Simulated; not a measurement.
Chalcopyrite AgGaSe2 was calculated with PBEsol-D3(BJ) (PAW).

Settings: plane-wave cutoff 520 eV, 8×8×8 k mesh, Fermi–Dirac smearing 0.01 eV, no spin polarisation, scalar-relativistic PAW data made under PBE.

Results at a series of volumes:

```csv
V (Å³/atom),E − E_lowest (meV/atom),P (GPa)
22.568,8.40,2.967
23.038,2.03,1.406
23.509,0.00,0.004
23.979,1.86,-1.246
24.449,7.18,-2.360
```

**Question.** Estimate the bulk modulus from the pressures at 23.038 and 23.979 Å³/atom, and compare it with a fit to all energies.

**Answer.** B = −V dP/dV. Between V = 23.038 and 23.979 Å³/atom, dP/dV = (-1.246 − (1.406))/(23.979 − 23.038) = -2.82 GPa per Å³/atom; at the midpoint 23.508 Å³/atom this gives B ≈ 66.3 GPa. The third-order Birch–Murnaghan fit gives V0 = 23.510 Å³/atom, B0 = 66.0 GPa, B′ = 4.6, which lies within 1 % of that estimate.

Shape and atoms are relaxed at each volume.

Static lattice: no zero-point or thermal effects.

The program is a code for electronic structure.
